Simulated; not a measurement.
Input:

Input:
```yaml
crystal:
  periodic: [false, false, false]
  atoms:
    - {symbol: F, position_ang: [-0.00000000, -0.00000000, -0.09245367]}
    - {symbol: H, position_ang: [0.00000000, 0.00000000, 0.83208299]}
basis:
  gaussian:
    orbitals: aug-cc-pVDZ
magnetization: {spin_polarized: true, initial_magnetization: 2}
correlation: {method: ccsd_t, electrons: outside_noble_gas}
```

### Question
Which total energy does the run end on?

### Answer
-99.89760 Eh (CCSD(T)/aug-cc-pVDZ, unrestricted reference). This is the excited triplet of hydrogen fluoride at the given bond length, not its closed-shell singlet ground state. The basis has 32 functions.
